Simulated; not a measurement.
System: NO, net charge -1, triplet state. 
Coordinates optimised at B3LYP-D3(BJ)/def2-TZVP:
```xyz
2

N      0.0000     0.0000    -0.6755
O      0.0000     0.0000     0.5911
```
Charge -1, spin multiplicity 3.

Basis-set convergence of Hartree-Fock and CCSD(T) correlation energies (hartree) with the program. Correlated levels leave the core frozen; radicals and triplets are spin-unrestricted; no spin-orbit term is included. Non-relativistic.

```csv
basis,functions,E(HF),"E(corr, CCSD(T))"
aug-cc-pVDZ,46,-129.25948,-0.36383
aug-cc-pVTZ,92,-129.28531,-0.44050
aug-cc-pVQZ,160,…,…
```

Question: Some entries are withheld; supply them.

Answer: 
- aug-cc-pVQZ, E(HF): -129.29316
- aug-cc-pVQZ, E(corr, CCSD(T)): -0.46493
